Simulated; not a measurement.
Born–Oppenheimer molecular dynamics of CH₅B (7 atoms, charge 0, multiplicity 1). It starts from a relaxed structure.

The calculation used an electronic-structure code, RKS r2SCAN/def2-TZVP.

```json
{
 "ensemble": "NVE (velocity Verlet)",
 "time step": "0.5 fs",
 "steps asked": "150",
 "starting velocities drawn for": "400 K",
 "masses": "H 2.014 u",
 "seed": "130918"
}
```

First frame:

```xyz
7
Properties=species:S:1:pos:R:3
B -0.019 0.019 -0.014
H 0.004 0.250 1.162
H 1.001 -0.316 -0.545
C -1.349 0.065 -0.804
H -1.744 -0.961 -0.687
H -2.118 0.722 -0.392
H -1.251 0.220 -1.880
```

(1) What does the run give?

(2) What happens to the structure?

(3) How do temperature and energy run in time?

Results:

(1) All steps were run.

```
steps done                                               : 150
time covered                                             : 75 fs
mean temperature over the second half                    : 226 K
spread of the potential energy over the second half      : 4.2 meV per atom
mean potential energy of the second half above the start : 16.1 meV per atom
```

The conserved energy stayed within 0.13 meV per atom of its start (net change 0.1 meV per atom), so the integration is sound. Over the second half the temperature averaged 0.57 of the 400 K drawn at the start: a run that starts near a minimum puts about half its kinetic energy into the potential. A run of 0.075 ps of so small a system gives no equilibrium averages.

(2) The same pairs are bonded in the first frame and the last. Pairs count as bonded within 1.25 times the sum of covalent radii (0.12 Å more for H–H). Another seed would give other details.

(3) 
| time (fs) | T (K) | potential energy less start (eV) | conserved less start (meV/atom) |
| --- | --- | --- | --- |
| 0 | 400 | 0.000 | 0.00 |
| 6 | 186 | 0.139 | 0.10 |
| 12 | 187 | 0.139 | 0.12 |
| 18 | 310 | 0.058 | 0.06 |
| 24 | 220 | 0.116 | 0.06 |
| 30 | 255 | 0.094 | 0.06 |
| 36 | 291 | 0.071 | 0.07 |
| 42 | 177 | 0.145 | 0.12 |
| 48 | 238 | 0.105 | 0.07 |
| 54 | 324 | 0.049 | 0.02 |
| 60 | 183 | 0.141 | 0.09 |
| 66 | 154 | 0.160 | 0.11 |
| 72 | 242 | 0.102 | 0.04 |

Run time: 2.6 min on 2 threads of Arm Neoverse V2, with other jobs on the host, peak memory 0.13 GiB.
